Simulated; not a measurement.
## Ligand exchange: C3H9N + MgH(SH) → C3H8S + MgH(NH2)

Species: C3H9N (propylamine) `CCCN`, singlet; MgH(SH), singlet; C3H8S (1-propanethiol) `CCCS`, singlet; MgH(NH2), singlet. The partners trade NH2 for SH: C–NH2 and Mg–SH bonds give way to C–SH and Mg–NH2.

Shapes, held fixed at every level: PBE0-D4/def2-TZVP. Flexible molecules stand in one conformer, not always the lowest. Programs: an electronic-structure code. Electronic energies: no zero-point or thermal term.

Q: Estimate ΔE of this reaction.

A: The highest level, CCSD(T)/def2-TZVPP, gives ΔE = +51.2 kJ/mol; the levels span +45.4 to +68.1. The column of differences is taken from that level and isn't an error. No measured value is set beside it here. Correlated rows may include outer-core shells of Mg, which these sets cover unevenly. Core time is wall time times threads, on shared x86 and Arm servers, and rough.

```tsv
level	kind	ΔE (kJ/mol)	less CCSD(T)/def2-TZVPP	core time (sum over the molecules)
HF/def2-TZVPP	Hartree–Fock	+68.1	+16.9	–
PBE-D4/def2-TZVPP	GGA	+51.9	+0.7	26 s
r2SCAN-D4/def2-TZVPP	meta-GGA	+53.4	+2.2	50 s
B3LYP-D4/def2-TZVPP	global hybrid	+50.0	-1.2	46 s
wB97M-V/def2-TZVPP	range-separated hybrid	+51.2	0.0	1.8 min
MP2/def2-TZVPP	perturbation theory	+45.4	-5.8	–
CCSD(T)/def2-TZVPP	coupled cluster or CI	+51.2	0.0	18 min
```

Run times: 24 timed runs behind this (inputs of 4 to 13 atoms) took 0.65 s to 2.8 min of wall time each (median 3.4 s), on 1 to 4 threads of various Arm Neoverse and Intel Xeon processors (where recorded). Some hosts were shared with other jobs. The program was a development build.
